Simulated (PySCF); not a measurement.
Input for PySCF, for dimethyl ether with two electrons removed at the neutral molecule's geometry. The run is held to a closed-shell singlet, which need not be the ground state: a triplet may lie lower.
```python
from pyscf import gto, scf, dft

mol = gto.Mole()
mol.atom = '''
    C     0.000999    1.168731   -0.198484
    O    -0.016288    0.002183    0.581813
    C     0.009862   -1.170187   -0.189459
    H    -0.021618    2.008493    0.492846
    H     0.909599    1.224719   -0.811800
    H    -0.872295    1.217775   -0.861658
    H    -0.006410   -2.004736    0.508331
    H    -0.863015   -1.230964   -0.852209
    H     0.918878   -1.224019   -0.802352
'''
mol.basis = '3-21g'
mol.charge = 2
mol.spin = 0
mol.verbose = 4
mol.build()

mf = dft.RKS(mol)
mf.xc = 'tpss'
mf.kernel()
mf.analyze()
```

### Question
Predict the HOMO energy from PySCF with TPSS/3-21G.

### Answer
-23.48 eV

### Question
Estimate the total energy that TPSS/3-21G returns for this input.

### Answer
-306.282361 Ry

### Question
Estimate the nuclear repulsion energy that TPSS/3-21G returns for this input.

### Answer
84.1910 Eh

### Question
What number of basis functions does TPSS/3-21G give?

### Answer
39

### Question
What is the computed HOMO-LUMO gap (TPSS/3-21G)?

### Answer
0.50 eV
